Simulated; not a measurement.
We consider antifluorite Na₂Se, described by PBE (plane waves, PAW).

Run with plane-wave cutoff 520 eV, 8×8×8 k mesh, Fermi–Dirac smearing 0.01 eV, scalar-relativistic PAW data made under PBE.

Equation-of-state points:

| V (Å³/atom) | E − E_lowest (meV/atom) |
|---|---|
| 25.167 | 8.02 |
| 25.702 | 3.44 |
| 26.238 | 0.83 |
| 26.773 | 0.00 |
| 27.308 | 0.77 |
| 27.844 | 2.98 |
| 28.379 | 6.48 |

Question: Estimate the bulk modulus and its pressure derivative from these points.

Answer: V0 = 26.774 Å³/atom, B0 = 23.9 GPa, B′ = 4.3 (fit to the energies at full precision).

Computed values are for the static lattice.

It cost very roughly 40 core-seconds of CPU time.

The program is a quantum-chemistry and plane-wave code.
